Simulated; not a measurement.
C5H8O can be A, `C#CCOCC`, or B, `C=CC1(C)CO1`.

Calculated with an electronic-structure code (gas phase, PBE0-D4/def2-TZVP geometries, no zero-point term in ΔE). CCSD(T)/CBS is the MP2 limit (def2-TZVPP, def2-QZVPP) plus CCSD(T) − MP2 in def2-TZVPP, frozen cores. Functionals use def2-TZVPP. B3LYP here is the variant with VWN-RPA as its local correlation; programs differ in this. One conformer a species, not always the lowest.

Task: Which isomer does CCSD(T)/CBS put lower? Give the gap. (Estimate.)

Result: the program gave: B, by 13.3 kcal/mol.

Task: Give E(B) − E(A) in kcal/mol with r2SCAN-D4, B3LYP-D4, CCSD(T)/def2-TZVPP, ωB97M-V, PBE-D4, MP2/def2-TZVPP, HF/def2-TZVPP. (Estimate.)

Result: Computed: r2SCAN-D4 -16.6, B3LYP-D4 -12.9, CCSD(T)/def2-TZVPP -13.5, ωB97M-V -14.5, PBE-D4 -17.6, MP2/def2-TZVPP -13.4, HF/def2-TZVPP -8.5. None reverses the order clearly.

Largest T1 diagnostic: 0.011.

In def2-TZVPP, CCSD(T) changes the Hartree–Fock value by −5.0 kcal/mol (the triples alone add −0.7 kcal/mol) and MP2 changes it by −4.9 kcal/mol. The D4 term adds −1.3 kcal/mol with B3LYP and −0.6 kcal/mol with PBE0; it sums over pairs of atoms, weighted by their polarisabilities, and B3LYP, whose exchange is more repulsive, gets the larger term.

Wall times of runs on species here (14 atoms): PBE-D4/def2-TZVPP single point (2 runs), 2.6 s each; CCSD(T)/def2-TZVPP single point (2 runs), 7.9 to 13 min each. They ran on 4 threads of Intel Xeon Platinum 8375C (where recorded). Some hosts were shared with other jobs. The program was a development build.
